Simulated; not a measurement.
Saddle point of C$_{2}$H$_{5}$Cl$_{2}$ (charge -1), closed shell ([C₂H₅Cl ([CH3][CH2][Cl]) + Cl]⁻ → [C₂H₅Cl ([CH3][CH2][Cl]) + Cl]⁻; bonds formed: C2–Cl4; bonds broken: Cl1–C2), PBE0-D4/def2-TZVPD structure:

| atom | x (Å) | y (Å) | z (Å) |
| --- | --- | --- | --- |
| Cl1 | -2.4026 | -0.5469 | -0.5988 |
| C2 | -0.3237 | -0.2327 | 0.4406 |
| C3 | 0.4567 | 0.3539 | -0.6907 |
| Cl4 | 1.4766 | -0.1837 | 2.0016 |
| H5 | -0.3345 | -1.2900 | 0.6213 |
| H6 | -0.8411 | 0.3961 | 1.1396 |
| H7 | -0.1909 | 0.4943 | -1.5568 |
| H8 | 1.2814 | -0.3059 | -0.9620 |
| H9 | 0.8781 | 1.3150 | -0.3950 |

Energies are electronic, without zero-point energy. Barriers and step energies count from the start structure reached by relaxing down the imaginary mode; all methods use the PBE0-D4 structures, on which another method's saddle can fall below an end. Basis: def2-TZVPPD, with def2-QZVPPD for the basis limit; cores frozen in the correlated methods. B3LYP uses VWN-RPA correlation. Extrapolation: Hartree–Fock as exp(−7.88 √X), correlation as X^−2.97.

```
      method  barrier (eV)  step energy (eV)
       SPW92         0.472             0.000
      PBE-D4         0.472             0.000
     BLYP-D4             ?             0.000
   r2SCAN-D4         0.511             0.000
      B97M-V             ?             0.000
     PBE0-D4         0.663             0.000
    B3LYP-D4         0.551             0.000
  r2SCAN0-D4         0.672             0.000
    BHLYP-D4         0.724             0.000
CAM-B3LYP-D4         0.721             0.000
     wB97X-V             ?             0.000
     wB97M-V         0.746             0.000
      B2PLYP         0.651             0.000
    PBE-QIDH         0.792             0.000
  RPA on PBE         0.644             0.000
          HF         0.880             0.000
         MP2         0.838             0.000
        CCSD         0.831             0.000
     CCSD(T)         0.748             0.000
```

Problem. Fill in the withheld barriers. (An estimate is asked for; the value comes from the calculation.)

Solution. By the calculation: B97M-V 0.595; BLYP-D4 0.380; wB97X-V 0.815 eV. Each is the energy of the saddle less that of the start structure, by the same method.

For comparison, the barrier by CCSD(T) at an estimated basis limit (MP2 extrapolated from triple and quadruple zeta, plus CCSD(T) − MP2 in triple zeta) is 0.755 eV.

No T1 diagnostic of these runs exceeds 0.017.

Labels in which every atom is bracketed show which atoms are joined, not bond orders.

For scale, one of the runs: CCSD(T)/def2-TZVPPD, 261 basis functions, launched by `dft run in.yaml --threads 4 --pin off --events-out ev --progress --plain --max-ram 9574MiB`. The run took 110 s on 4 CPU threads of a Oxide Virtual Turin-like (shared host), with 6 GiB of host memory at its peak.
